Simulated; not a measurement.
## One elementary step

Start structure (C$_{3}$H$_{6}$F$_{2}$, closed shell), relaxed at PBE0-D4/def2-TZVP:

F1  (-0.840, -0.006, 1.559)
C2  (0.085, -0.187, 0.539)
C3  (-0.522, -1.070, -0.522)
H4  (0.963, -0.660, 0.992)
C5  (0.475, 1.162, 0.001)
F6  (1.188, 1.875, 0.938)
H7  (1.101, 1.042, -0.889)
H8  (-0.421, 1.735, -0.257)
H9  (-1.373, -0.577, -0.999)
H10  (0.216, -1.315, -1.289)
H11  (-0.872, -2.000, -0.073)
(Å)

The step: C₃H₆F₂ (CC(F)CF) → C₃H₅F (CC=CF) + HF; bonds formed: F1–H8; bonds broken: F1–C2, C5–H8. Program: an electronic-structure code. Basis: def2-TZVPP and def2-QZVPP. Cores are frozen in the correlated methods. Extrapolation: Hartree–Fock as exp(−7.88 √X), correlation as X^−2.97. Energies below are by CCSD(T) at an estimated basis limit (MP2 extrapolated from triple and quadruple zeta, plus CCSD(T) − MP2 in triple zeta).

**Question.** What are the electronic barrier and the energy of the step, from the start structure to the end structure? (To be estimated.)

**Answer.** Computed: Barrier 276.4 kJ/mol; step energy 43.0 kJ/mol (uphill); reverse barrier, their difference, 233.3 kJ/mol. Barrier and step energy count from the start structure, the reverse barrier from the end structure.

The saddle point: One imaginary mode of 1767i cm⁻¹.
| pair | start (Å) | saddle (Å) | end (Å) |
| --- | --- | --- | --- |
| F1–H8 | 2.55 | 1.30 | 0.93 |
| F1–C2 | 1.39 | 1.95 | 3.03 |
| C5–H8 | 1.09 | 1.31 | 2.24 |

Zero-point energy (harmonic, PBE0-D4): ZPE is 233.8 kJ/mol at the start and 213.4 kJ/mol at the saddle, so the barrier goes from 276.4 to 256.0 kJ/mol.

First-order rate constant out of the start structure at 298 K by transition-state theory, with harmonic vibrational free energies alone and no tunnelling: ΔA‡ = 256.4 kJ/mol, so k = (kB T/h) exp(−ΔA‡/kB T) ≈ 10^-32 s⁻¹ (an order of magnitude at best: rotation, the number of equivalent paths and anharmonicity are left out).

T1 diagnostic: at most 0.019.

For scale, one of the runs: CCSD(T)/def2-TZVPP, 239 basis functions (an equivalent command: `dft run in.yaml --threads 4`). Time: 81 s of wall clock on 4 CPU threads; the host was shared. Peak host memory: 5.1 GiB.
